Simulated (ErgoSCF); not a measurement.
# B3P86/MIDI run of C5H10 (1-pentene)

Aim: the energy change on altering one bond length of C5H10 (1-pentene) at B3P86/MIDI, from 2 runs. 

Program for the calculation: ErgoSCF 3.8.

6 further runs of the same task are left out: 4 that didn't finish, 2 set aside as unsound or not needed.

## 1. Starting point

C5H10: 15 atoms, total charge 0, spin state singlet. As SMILES, `C=CCCC`. The coordinates come from a PBE0-D4/def2-TZVP relaxation. This is one conformer, not always the lowest.

Bond lengths: C1–C2 1.326 Å, C2–C3 1.492 Å, C3–C4 1.529 Å, C4–C5 1.519 Å, C1–H6 1.084 Å, C1–H7 1.086 Å, C2–H8 1.090 Å, C3–H9 1.097 Å, C3–H10 1.095 Å, C4–H11 1.095 Å, C4–H12 1.096 Å, C5–H13 1.094 Å, C5–H14 1.092 Å, C5–H15 1.092 Å. Some angles: C1–C2–C3 125.5°, C2–C3–C4 113.0°, C3–C4–C5 113.2°, C1–C2–H8 118.8°, C3–C2–H8 115.7°, C2–C1–H6 121.7°, C2–C1–H7 121.3°, C2–C3–H9 108.9°, C2–C3–H10 109.6°, C4–C3–H9 108.6°.

## 2. The energy at B3P86/MIDI

job.ego

```
# C5H10
set_nthreads(1)
scf.max_number_of_iterations = 150
XC.type = "GC2"
scf.output_mulliken_pop = 1
basis = "MIDI"
tmpdir = "."
molecule_inline
C     -0.88023443     2.82495158     3.10160749
C     -0.20163378     0.47148667     2.57683054
C      1.76368139    -0.28553762     0.70222223
C      0.72338716    -1.95870113    -1.41200336
C     -1.16539410    -0.60679106    -3.09707215
H     -2.32870950     3.24390387     4.48791057
H      0.00075589     4.42347091     2.16335847
H     -1.14366225    -1.07525416     3.55778737
H      3.26620263    -1.31978473     1.68620262
H      2.63579000     1.40709007    -0.11017103
H      2.30527690    -2.65090781    -2.55094130
H     -0.15968186    -3.63469923    -0.57428777
H     -0.29800981     1.03141252    -4.01207754
H     -2.78205480     0.07766774    -2.01085757
H     -1.87536421    -1.85382133    -4.58088510
EOF
run "B3P86-G"
```

The run is started by

```
$ ergo job.ego
```

Output:

```text
[...]
INDF Weighted mixed functional:
[...]
INSC Energy   1 =       -114.24192351081
[...]
INDE PURIFICATION CONVERGED after 35 iterations
[...]
INDE PURIFICATION CONVERGED after 39 iterations
[...]
INDE PURIFICATION CONVERGED after 26 iterations
[...]
INDE PURIFICATION CONVERGED after 26 iterations
[...]
INDE E(LUMO) - E(HOMO) <=          0.38839975698 =         10.56889585556 eV
[...]
INSC Energy  15 =       -196.11331977772  ( diff     -0.000000000008754 )
[...]
RESC CONVERGED after  15 iterations.
RESC FINAL ENERGY:       -196.11331977772
[...]
INSC SCF: dipole_moment_x [atomic units] =       0.04293329
INSC SCF: dipole_moment_y [atomic units] =      -0.09744577
INSC SCF: dipole_moment_z [atomic units] =      -0.04471929
[...]
```

Run time: 15 s. Hardware: 1 thread of Arm Neoverse V1, shared host; peak memory 0.26 GiB.

## 3. The distorted shape, same level

input.ego

```
set_nthreads("env")
molecule_inline
C     -0.77621067     2.99225849     3.31301871
C     -0.09761002     0.63879357     2.78824176
C      1.86770515    -0.11823071     0.91363345
C      0.72338716    -1.95870113    -1.41200336
C     -1.16539410    -0.60679106    -3.09707215
H     -2.22468575     3.41121077     4.69932179
H      0.10477964     4.59077781     2.37476969
H     -1.03963850    -0.90794726     3.76919860
H      3.37022639    -1.15247782     1.89761384
H      2.73981375     1.57439697     0.10124019
H      2.30527690    -2.65090781    -2.55094130
H     -0.15968186    -3.63469923    -0.57428777
H     -0.29800981     1.03141252    -4.01207754
H     -2.78205480     0.07766774    -2.01085757
H     -1.87536421    -1.85382133    -4.58088510
EOF
scf.max_number_of_iterations = 150
tmpdir = "."
XC.type = "GC2"
scf.output_mulliken_pop = 1
basis = "MIDI"
run "B3P86-G"
```

The run is started by

```
$ ergo < input.ego
```

Output:

```text
[...]
INDF Weighted mixed functional:
[...]
INSC Energy   1 =       -114.06072828015
[...]
INDE PURIFICATION CONVERGED after 36 iterations
[...]
INDE PURIFICATION CONVERGED after 39 iterations
[...]
INDE PURIFICATION CONVERGED after 26 iterations
[...]
INDE PURIFICATION CONVERGED after 26 iterations
[...]
INDE E(LUMO) - E(HOMO) <=          0.33046617403 =          8.99244274583 eV
[...]
INSC Energy  16 =       -196.10622579180  ( diff      0.000000000000568 )
[...]
RESC CONVERGED after  16 iterations.
RESC FINAL ENERGY:       -196.10622579180
[...]
INSC SCF: dipole_moment_x [atomic units] =       0.03125755
INSC SCF: dipole_moment_y [atomic units] =      -0.10416296
INSC SCF: dipole_moment_z [atomic units] =      -0.06399055
[...]
```

It took 16 s on 1 thread of Arm Neoverse V1, shared host; peak memory 0.26 GiB.

## 4. What came out

At B3P86/MIDI:

| quantity | value |
| --- | --- |
| first shape: total energy | -196.11332 Eh |
| first shape: dipole moment | 0.29 D |
| distorted shape: total energy | -196.10623 Eh |
| distorted shape: dipole moment | 0.32 D |
| energy change with the C3–C4 bond stretched from 1.529 to 1.682 Å | 0.193 eV |

**Reading.** With the C3–C4 bond stretched from 1.529 to 1.682 Å the energy rises by 0.19 eV (18.6 kJ/mol). The first shape isn't relaxed at this level, so the change isn't measured from a minimum. Mulliken charges (distorted shape) run from -0.53 on C5 to +0.20 on H9.
